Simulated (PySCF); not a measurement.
Rigid-rotor lines calculated for a species of formula C4H9NO (commonest isotopes; B3LYP/def2-SVPD in PySCF (dipole) on a GFN2-xTB geometry, gas phase), labelled J(Ka,Kc):

```
     transition      MHz
2(1,1) ← 1(1,0)   8004.2
2(0,2) ← 1(0,1)   7669.8
1(1,1) ← 0(0,0)  11089.3
1(0,1) ← 0(0,0)   3840.2
2(1,2) ← 1(1,1)   7356.6
```

Task: Find the rotational constants.

Result: 1(0,1) ← 0(0,0) is B + C, 2(1,1) ← 1(1,0) is 3B + C and 2(1,2) ← 1(1,1) is B + 3C, so B − C is half the difference of the last two, 323.8 MHz. 1(1,1) ← 0(0,0) is A + C. A = 9331.1, B = 2082.0, C = 1758.2 MHz.

Task: What moments of inertia, asymmetry and inertial defect follow?

Result: I = 505379 MHz·u·Å² over each constant: Ia = 54.16, Ib = 242.74, Ic = 287.44 u·Å²; κ = (2B − A − C)/(A − C) = -0.914 (near-prolate asymmetric top); Δ = Ic − Ia − Ib = -9.46 u·Å².

Task: Which dipole components do these lines need?

Result: μa and μb (a-type: ΔKa even, ΔKc odd; b-type: both odd). The calculation gives |μa| = 1.00 D, |μb| = 3.58 D, |μc| = 0.00 D.

Task: Where do these fall, and of which type are they? 2(0,2) ← 1(1,1); 3(2,1) ← 2(1,2); 2(2,0) ← 2(1,1); 3(0,3) ← 2(1,2); 3(3,0) ← 3(2,1); 3(2,1) ← 3(1,2); 3(2,2) ← 3(1,3); 3(3,1) ← 2(2,0); 3(1,2) ← 3(1,3); 3(1,2) ← 2(1,1); 3(1,3) ← 2(0,2); 3(3,0) ← 2(2,1).

Result: 
| transition | MHz | type | branch |
| --- | --- | --- | --- |
| 2(0,2) ← 1(1,1) | 421 | b | R |
| 3(1,2) ← 3(1,3) | 1943 | a | Q |
| 3(0,3) ← 2(1,2) | 4542 | b | R |
| 3(1,2) ← 2(1,1) | 12000 | a | R |
| 3(1,3) ← 2(0,2) | 17964 | b | R |
| 3(2,1) ← 3(1,2) | 21321 | b | Q |
| 2(2,0) ← 2(1,1) | 21758 | b | Q |
| 3(2,2) ← 3(1,3) | 23211 | b | Q |
| 3(2,1) ← 2(1,2) | 34292 | b | R |
| 3(3,0) ← 3(2,1) | 37009 | b | Q |
| 3(3,1) ← 2(2,0) | 48572 | b | R |
| 3(3,0) ← 2(2,1) | 48582 | b | R |

Task: Which structure gave them?

Result: N-methylpropionamide (`CCC(=O)NC`), point group Cs. Three constants can't fix a structure by themselves; this is the one that was computed:
```xyz
15
C4H9NO angstrom
C     -2.398    0.337   -0.242
C     -1.147   -0.496   -0.485
C      0.115    0.276   -0.125
O      0.120    1.407    0.305
N      1.252   -0.434   -0.332
C      2.563    0.099   -0.055
H     -3.291   -0.233   -0.486
H     -2.373    1.236   -0.853
H     -2.444    0.642    0.800
H     -1.086   -0.789   -1.536
H     -1.179   -1.408    0.118
H      1.195   -1.371   -0.697
H      3.083   -0.512    0.685
H      3.163    0.150   -0.965
H      2.423    1.104    0.340
```

The values belong to one conformer (point group Cs) with, in the numbering `[CH3:1][CH2:2][C:3](=[O:4])[NH:5][CH3:6]`, C1–C2–C3–O4 0°, C2–C3–N5–C6 180°. Stationary, but not proved a minimum. Constants of a rigid frame at the computed geometry: no zero-point averaging, no centrifugal distortion. A rigid rotor knows nothing of internal rotation, which can split or shift real lines. Quadrupole hyperfine structure (14N) is left out.

Hardware: one thread of an Arm Neoverse V1, no GPU (shared host). Cost: 28 s. This is the B3LYP/def2-SVPD job that gave the dipole, with the excitations it also computed.
